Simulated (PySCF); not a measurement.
**Core-level binding energies of `[H]/N=C\CC`**

Species: C3H7N.
Cartesian coordinates in Å at the GFN2-xTB level; atoms count from 1:
```
atom  x, y, z in Å
C1    -1.363   -0.202   -0.193
C2    -0.065    0.565    0.046
C3     1.052   -0.357    0.436
N4     2.213   -0.420   -0.030
H5    -1.653   -0.749    0.701
H6    -2.166    0.484   -0.453
H7    -1.240   -0.912   -1.007
H8     0.213    1.130   -0.848
H9    -0.213    1.277    0.865
H10    0.816   -1.061    1.232
H11    2.412    0.248   -0.776
```

Computed with delta-SCF UKS SCAN, pcX-2 on the ionised atom, pcseg-1 elsewhere, spin-free X2C (PySCF). These are vertical core ionisation energies against the vacuum level, from separate self-consistent calculations with and without the core hole.

Task: What binding energy does each computed site have?

Result: 
```tsv
atom(s)	environment	level	binding energy (eV)	above the level's lowest (eV)	count
N4	imine nitrogen	N 1s	404.51	0.00	1
C3	imine carbon	C 1s	291.96	+1.03	1
C2	chain CH2 carbon	C 1s	291.06	+0.13	1
C1	methyl carbon	C 1s	290.93	0.00	1
```

Lowest listed C 1s: C1, bonded to C and 3 H. Highest, 1.03 eV above it: C3, bonded to N (double bond), C and H. Summing the Pauling electronegativity differences to the bonded atoms, each weighted by its formal bond order, gives -1.05 for the lowest site and +0.63 for the highest; no listed site has a larger sum than the highest.

Task: Which photon wavelength matches the N 1s of N4 threshold?

Result: λ = hc/E = 12398.42 eV Å / 404.51 eV = 30.650 Å.

Task: Which photon energy gives electrons from N 1s of N4 a kinetic energy of 20 eV, and what is their de Broglie wavelength?

Result: hν = 404.51 + 20 = 424.51 eV, recoil neglected; λ = 12.264 Å/√(E/eV) = 2.74 Å.

Spin contamination (⟨S²⟩ against 0.75 for a pure doublet) is marked for C 1s of C3 (0.86), which makes this value less certain. The structure is a single GFN2-xTB conformer in the gas phase; no vibrational or solvent corrections.

The PySCF run behind this (11 atoms in its input) took 17 s (wall time) on one thread (processor not recorded).
